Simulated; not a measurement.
Pulling on the Cl1–Cl2 bond in Cl2 (multiplicity 1 held). Energies count from the point at 2.013 Å.


Restricted levels (R-, RO-) in cc, def2 and unpolarised 6-31G sets keep to the state of the molecule at rest. Unrestricted levels (U-) break spin symmetry where that is lower. Active spaces are followed from rest. Levels need not reach the same state.

Cores are frozen in the correlated methods.

The values were computed with Gaussian orbitals.

Energies in kcal/mol.

```csv
R (Å),U-SCS-MP2/cc-pV(D+d)Z,R-CCSDT/cc-pV(D+d)Z,R-CCSDT(Q)/cc-pV(D+d)Z,"CASSCF(14,8)/cc-pV(D+d)Z","FIC-MRCISD+Q on CASSCF(14,8)/cc-pV(D+d)Z"
1.611,77.4,78.9,79.0,81.6,79.2
1.812,13.7,14.6,14.6,16.2,14.7
2.013,0.0,0.0,0.0,0.0,0.0
2.215,11.6,4.4,4.3,2.6,4.2
2.416,32.2,14.4,14.2,10.7,14.0
2.718,40.9,28.6,28.0,22.4,27.7
3.020,43.1,37.6,36.6,29.5,36.2
3.524,43.6,43.3,42.0,33.9,41.6
4.027,43.6,44.4,43.0,34.4,42.5
4.631,43.7,44.5,43.1,34.5,42.6
5.436,43.8,44.4,43.1,34.6,42.7
6.443,43.9,44.3,43.1,34.6,42.8
8.054,43.9,44.3,43.0,34.6,42.8
```

Doubts at one or more of the structures used: a spin-contaminated determinant (U-SCS-MP2/cc-pV(D+d)Z); a restricted determinant that unrestricted orbitals would lower (R-CCSDT/cc-pV(D+d)Z, R-CCSDT(Q)/cc-pV(D+d)Z); other coupled-cluster roots lie near (R-CCSDT/cc-pV(D+d)Z, R-CCSDT(Q)/cc-pV(D+d)Z).
